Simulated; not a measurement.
**CHN (triplet): trial inputs and their diagnosis**

4 inputs are run for CHN (triplet) as typed; the log has to tell whether the result can be used and what must change.

The runs use an electronic-structure code, Gaussian basis; the settings change from run to run.

6 further runs of the same task are left out: 2 that didn't finish, 4 set aside as unsound or not needed.

## 1. The geometry

The geometry is a PBE0/def2-TZVP stationary point (not a proven minimum) of the parent state, kept for this charge and spin.

3 atoms, charge 0, spin multiplicity 3.

Atoms are counted from 1 here; the program's logs count them from 0.

Bond lengths: N1–C2 1.163 Å, N1–H3 0.997 Å. Angles: C2–N1–H3 180.0°.

## 2. Input 1

in.yaml reads:

```yaml
crystal:
  periodic: [false, false, false]
  atoms:
    - {symbol: N, position_ang: [0.000000, 0.000000, 0.055493]}
    - {symbol: C, position_ang: [0.000000, 0.000000, -1.107975]}
    - {symbol: H, position_ang: [0.000000, 0.000000, 1.052482]}
basis:
  gaussian: {orbitals: cc-pVDZ}
magnetization: {spin_polarized: false, initial_magnetization: 2}
correlation: {method: fic_mrcisd_q, electrons: valence, active_space: {window: {electrons: 4, orbitals: 4}, states: [{multiplicity: 3, weights: [1, 1]}], root: 5}}
scf: {lower_state_search: off}
```

Launch:

```bash
$ dft run in.yaml --threads 1 --pin off --events-out ev --progress --plain --max-ram 2393MiB
```

The log of the run:

```text
Error: the active space averages no state 5, counted from zero
```

Run time: 0.03 s. Hardware: 1 thread of Arm Neoverse V1, shared host.

What is wrong: The run was refused. The root asked for lies beyond the states averaged. Cure: average more states or name a lower root.

## 3. Input 2

in.yaml reads:

```yaml
crystal:
  periodic: [false, false, false]
  atoms:
    - {symbol: N, position_ang: [0.000000, 0.000000, 0.055493]}
    - {symbol: C, position_ang: [0.000000, 0.000000, -1.107975]}
    - {symbol: H, position_ang: [0.000000, 0.000000, 1.052482]}
basis:
  gaussian: {orbitals: def2-SVP}
magnetization: {spin_polarized: false, initial_magnetization: 2}
correlation: {method: fic_mrcisd_q, electrons: all}
output: {forces: true}
```

The command is unchanged.

The log of the run:

```text
Error: this correlation method needs an active space: name one as the reference
```

Wall time 0.03 s (1 thread of Arm Neoverse V1, shared host).

**Diagnosis.** The run was refused. This method needs an active space and has none. To mend it, add an active_space block.

## 4. Input 3

in.yaml reads:

```yaml
crystal:
  periodic: [false, false, false]
  atoms:
    - {symbol: N, position_ang: [0.000000, 0.000000, 0.055493]}
    - {symbol: C, position_ang: [0.000000, 0.000000, -1.107975]}
    - {symbol: H, position_ang: [0.000000, 0.000000, 1.052482]}
basis:
  gaussian: {orbitals: 6-31G}
magnetization: {spin_polarized: false, initial_magnetization: 2}
correlation: {active_space: {window: {electrons: 4, orbitals: 4}, states: [{multiplicity: 3, weights: [-1, 1]}]}}
```

Launched as before.

The log of the run:

```text
Error: set 0 asks for 2 states and needs as many positive weights; it has [-1.0, 1.0]
```

It took 0.03 s on 1 thread of Arm Neoverse V1, shared host.

What is wrong: The run was refused. The list of states asked for (weights, spin or count) can't be met. Fix: mend what the message names.

(Continued in part 2 of 2.)
